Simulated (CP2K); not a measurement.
# C3H6OS (SMILES SC1COC1): a chain of runs

Wanted: a geometry optimisation (MNDO), then vibrational wavenumbers of C3H6OS. 

Program for the calculation: CP2K 2026.2.

2 further runs of the same task are left out: 2 set aside as unsound or not needed.

### 1 Starting point

The species is C3H6OS (11 atoms), meant as a singlet with charge 0. As SMILES, `SC1COC1`. Geometry: relaxed at GFN2-xTB. This is one conformer, not always the lowest. The run starts from this shape.

Bond lengths: S1–C2 1.821 Å, C2–C3 1.529 Å, C3–O4 1.428 Å, C2–C5 1.531 Å, O4–C5 1.427 Å, S1–H6 1.331 Å, C2–H7 1.088 Å, C3–H8 1.094 Å, C3–H9 1.092 Å, C5–H10 1.093 Å, C5–H11 1.095 Å. Some angles: S1–C2–C3 115.0°, S1–C2–C5 117.5°, C3–C2–C5 84.6°, C2–C3–O4 91.2°, C3–O4–C5 92.4°, C2–C5–O4 91.1°, S1–C2–H7 108.5°, C3–C2–H7 114.8°, C5–C2–H7 115.1°, C2–S1–H6 95.7°.

### 2 A geometry optimisation at MNDO (run 1)

File qs.inp:

```
&GLOBAL
  PROJECT qs
  RUN_TYPE GEO_OPT
  PRINT_LEVEL LOW
&END GLOBAL

&MOTION
  &GEO_OPT
    OPTIMIZER LBFGS
    MAX_ITER 100
    MAX_FORCE 1.0E-04
    RMS_FORCE 6.7E-05
  &END GEO_OPT
  &PRINT
    &TRAJECTORY
      &EACH
        GEO_OPT 1
      &END EACH
    &END TRAJECTORY
    &FORCES ON
      &EACH
        GEO_OPT 1
      &END EACH
    &END FORCES
    &RESTART OFF
    &END RESTART
    &RESTART_HISTORY OFF
    &END RESTART_HISTORY
  &END PRINT
&END MOTION

&FORCE_EVAL
  METHOD QUICKSTEP
  &DFT
    CHARGE 0
    MULTIPLICITY 1
    &QS
      METHOD MNDO
      EPS_DEFAULT 1.0E-10
      &SE
        &COULOMB
          CUTOFF [angstrom] 50
          RC_RANGE [angstrom] 0
        &END COULOMB
        &EXCHANGE
          CUTOFF [angstrom] 50
          RC_RANGE [angstrom] 0
        &END EXCHANGE
      &END SE
    &END QS
    &POISSON
      PERIODIC NONE
      POISSON_SOLVER ANALYTIC
    &END POISSON
    &SCF
      SCF_GUESS ATOMIC
      EPS_SCF 1.0E-07
      MAX_SCF 80
      ADDED_MOS 4
      &DIAGONALIZATION
        ALGORITHM STANDARD
      &END DIAGONALIZATION
      &MIXING
        METHOD DIRECT_P_MIXING
        ALPHA 0.4
      &END MIXING
    &END SCF
    &PRINT
      &MOMENTS
        PERIODIC F
        REFERENCE COM
        MAX_MOMENT 1
      &END MOMENTS
      &MULLIKEN OFF
      &END MULLIKEN
      &HIRSHFELD OFF
      &END HIRSHFELD
    &END PRINT
  &END DFT
  &SUBSYS
    &CELL
      ABC [angstrom] 13.5 13.7 13.6
      PERIODIC NONE
    &END CELL
    &COORD
      S     -1.788300     1.030540    -0.088220
      C     -0.106610     0.445510     0.292390
      C     -0.024320    -0.983910     0.827730
      O      0.885930    -1.350700    -0.209370
      C      0.733220    -0.093980    -0.868880
      H     -1.410590     2.204350    -0.590130
      H      0.387620     1.192930     0.910360
      H     -0.962470    -1.543350     0.759690
      H      0.407810    -1.105620     1.823290
      H      1.691430     0.400770    -1.045410
      H      0.186280    -0.196540    -1.811430
    &END COORD
    &TOPOLOGY
      &CENTER_COORDINATES
      &END CENTER_COORDINATES
    &END TOPOLOGY
  &END SUBSYS
&END FORCE_EVAL
```

On the command line:

```sh
$ OMP_NUM_THREADS=1 cp2k.psmp qs.inp > qs.out
```

Output:

```text
CP2K| version string:                                       CP2K version 2026.2
[...]
 GLOBAL| Method name                                                        CP2K
[...]
 GLOBAL| Run type                                                        GEO_OPT
[...]
                             - Atoms:                                         11
[...]
                             - Spherical basis functions:                     26
[...]
 Number of electrons:                                                         30
[...]
     1 P_Mix/Diag. 0.40E+00    0.0     0.79266960       -29.5642000374 -2.96E+01
[...]
  *** SCF run converged in    17 steps ***
[...]
 ENERGY| Total FORCE_EVAL ( QS ) energy [hartree]            -37.452162162387673
[...]
 OPT| Step number                                                              1
[...]
 OPT| Total energy [hartree]                                      -37.4605995376
[...]
 OPT| Step number                                                             55
[...]
 OPT| Total energy [hartree]                                      -37.4628872254
[...]
 OPT| Step number                                                             56
[...]
 OPT| Total energy [hartree]                                      -37.4628872576
[...]
 ***                    GEOMETRY OPTIMIZATION COMPLETED                      ***
[...]
     8 DIIS/Diag.  0.98E-07    0.0     0.00000004       -37.4628872576 -6.39E-13
  *** SCF run converged in     8 steps ***
  Core-core repulsion energy [eV]:                           2353.00990524238750
  Core Hamiltonian energy [eV]:                             -1614.33901362115148
  Two-electron integral energy [eV]:                        -3516.17579432419734
  Electronic energy [eV]:                                   -3372.42691078325015
  Total energy [eV]:                                        -1019.41700554086265
  Atomic reference energy [eV]:                              1018.07008061257829
  Heat of formation [kcal/mol]:                               -31.06082919562287
[...]
 SE_DIPOLE| Moment [Debye]         -0.45404959      -2.06995523      -0.43679039
 SE_DIPOLE| Derivative [a.u.]       0.00000000       0.00000000       0.00000000
 ENERGY| Total FORCE_EVAL ( QS ) energy [hartree]            -37.462887257578593
[...]
```

It took 2.6 s on 1 thread of Arm Neoverse N1, shared host; peak memory 0.14 GiB.

Step by step:

```
step  energy from the first frame kept (eV)  largest force (eV/Å)
   1                                 0.0000                0.7248
   4                                -0.0379                0.3128
   7                                -0.0467                0.1051
  10                                -0.0525                0.2720
  13                                -0.0558                0.1094
  16                                -0.0582                0.0559
  19                                -0.0604                0.0860
  22                                -0.0608                0.0528
  25                                -0.0611                0.0304
  28                                -0.0611                0.0123
  31                                -0.0612                0.0236
  34                                -0.0616                0.0814
  37                                -0.0619                0.0275
  40                                -0.0621                0.0199
  43                                -0.0621                0.0088
  46                                -0.0622                0.0081
  49                                -0.0622                0.0098
  52                                -0.0622                0.0071
  55                                -0.0623                0.0034
  57                                -0.0623                0.0028
```

After the run. Bond lengths: S1–C2 1.714 Å, C2–C3 1.566 Å, C3–O4 1.421 Å, C2–C5 1.567 Å, O4–C5 1.421 Å, S1–H6 1.303 Å, C2–H7 1.108 Å, C3–H8 1.112 Å, C3–H9 1.112 Å, C5–H10 1.112 Å, C5–H11 1.112 Å. Some angles: S1–C2–C3 116.5°, S1–C2–C5 119.5°, C3–C2–C5 83.3°, C2–C3–O4 91.3°, C3–O4–C5 94.2°, C2–C5–O4 91.2°, S1–C2–H7 109.7°, C3–C2–H7 113.0°, C5–C2–H7 112.8°, C2–S1–H6 101.6°.

### 3 Vibrational wavenumbers at MNDO (run 2)

File molecule.inp:

```
&GLOBAL
   PROJECT_NAME molecule
   RUN_TYPE VIBRATIONAL_ANALYSIS
   PRINT_LEVEL LOW
&END

&FORCE_EVAL
   METHOD Quickstep
   &DFT
      CHARGE 0
      MULTIPLICITY 1
      # Quickstep
      &QS
         METHOD MNDO
         EPS_DEFAULT 1.0E-10
         &SE
            &COULOMB
               CUTOFF [angstrom] 50
               RC_RANGE [angstrom] 0
            &END
            &EXCHANGE
               CUTOFF [angstrom] 50
               RC_RANGE [angstrom] 0
            &END
         &END
      &END
      &POISSON
         PERIODIC NONE
         POISSON_SOLVER ANALYTIC
      &END
      # self-consistent field
      &SCF
         SCF_GUESS ATOMIC
         EPS_SCF 1.0E-08
         MAX_SCF 80
         ADDED_MOS 4
         &DIAGONALIZATION
            ALGORITHM STANDARD
         &END
         &MIXING
            METHOD DIRECT_P_MIXING
            ALPHA 0.4
         &END
      &END
      # extra output
      &PRINT
         &MOMENTS
            PERIODIC F
            REFERENCE COM
            MAX_MOMENT 1
         &END
         &MULLIKEN OFF
         &END
         &HIRSHFELD OFF
         &END
      &END
   &END
   &SUBSYS
      &CELL
         ABC [angstrom] 13.5 13.8 13.7
         PERIODIC NONE
      &END
      &COORD
         S      5.062922     7.527977     6.641801
         C      6.640596     6.981407     7.029921
         C      6.754170     5.534750     7.618978
         O      7.600724     5.132475     6.550646
         C      7.554714     6.394431     5.900130
         H      5.279456     8.784594     6.374639
         H      7.156926     7.741970     7.647847
         H      5.814410     4.942948     7.665515
         H      7.254229     5.470871     8.610250
         H      8.557444     6.867184     5.810738
         H      7.107194     6.335895     4.884325
      &END
      &TOPOLOGY
         &CENTER_COORDINATES
         &END
      &END
   &END
&END

# normal modes by finite differences
&VIBRATIONAL_ANALYSIS
   DX 0.01
   INTENSITIES T
   NPROC_REP 1
   &PRINT
      &PROGRAM_RUN_INFO ON
      &END
   &END
&END
```

On the command line:

```sh
$ OMP_NUM_THREADS=1 cp2k.psmp -i molecule.inp > molecule.out 2>&1
```

Output:

```text
CP2K| version string:                                       CP2K version 2026.2
[...]
 GLOBAL| Method name                                                        CP2K
[...]
 GLOBAL| Run type                                           VIBRATIONAL_ANALYSIS
[...]
                             - Atoms:                                         11
[...]
                             - Spherical basis functions:                     26
[...]
  Dipole moment [Debye]
    X=   -0.00005538 Y=    0.00010954 Z=    0.00328724     Total=     0.00328954
 VIB|
[...]
 VIB|Frequency (cm^-1)  1.1108828889E+02    1.8946230470E+02    3.0220886240E+02
 VIB|IR int (KM/Mole)   3.1054151668E+01    7.5477601487E+00    3.7248799022E+00
[...]
 VIB|Frequency (cm^-1)  2.9956064061E+03    3.2448912935E+03    3.2467868697E+03
 VIB|IR int (KM/Mole)   2.8873817609E+00    2.2450098911E+00    1.8443376877E+01
[...]
 VIB|Frequency (cm^-1)  3.2854484869E+03    3.3036168258E+03    3.3057976936E+03
 VIB|IR int (KM/Mole)   2.9262771688E+00    1.0300240297E+01    4.8129506179E-01
[...]
```

Wall time 3.9 s (1 thread of Arm Neoverse N1, shared host); peak memory 0.14 GiB.

### 4 Results

```
                                quantity           value
    run 1, MNDO: total energy at the end    -37.46289 Eh
              run 1, MNDO: dipole moment          2.16 D
          run 1, MNDO: heat of formation  -31.1 kcal/mol
 run 2, MNDO: lowest harmonic wavenumber        111 cm⁻¹
run 2, MNDO: highest harmonic wavenumber       3306 cm⁻¹
          run 2, MNDO: zero-point energy    243.5 kJ/mol
```

In words: The optimisation (run 1, MNDO) took 56 steps. All 27 modes (run 2, MNDO) are real, so the shape is a minimum at this level.
